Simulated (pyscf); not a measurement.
# Routes from H₃C–CH₂–O–SiH₃

Candidate steps break at most two bonds and form at most two. Each was searched with GFN2-xTB (tblite) first. Optimised with ωB97X-D3(BJ)/def2-SVP in PySCF. Correlated levels are frozen-core, on RHF or UHF. ΔMP2 is the change of the MP2 total energy from the triple- to the quadruple-zeta basis. Energies: CCSD(T)/def2-TZVPP + ΔMP2(QZVPP), eV, from the reactant's lowest minimum found, singlet surface.

| products | type | ΔE‡ | ΔE | ΔG‡ 298 K | ΔG‡ 900 K | ν‡ (cm⁻¹) |
|---|---|---|---|---|---|---|
| H₃C–CH=O + SiH₄ | elimination | 3.24 | +1.70 | 3.10 | 3.15 | 840i |
| H₃C–CH₂–SiH₂–OH | concerted two-bond exchange | 5.13 | -0.82 | 4.93 | 4.92 | 1652i |

Plain bond fissions and candidates not yet searched are not listed, and one of them may be faster. Each barrier is that of the saddle found; lower ones may exist. At the saddle to H₃C–CH₂–SiH₂–OH the restricted solution is unstable towards spin polarisation, so biradical character is likely there and its single-reference barrier is less safe; at the other saddle it is stable. The CCSD(T) − MP2 part came from the unnamed code, without density fitting, on the same reference.
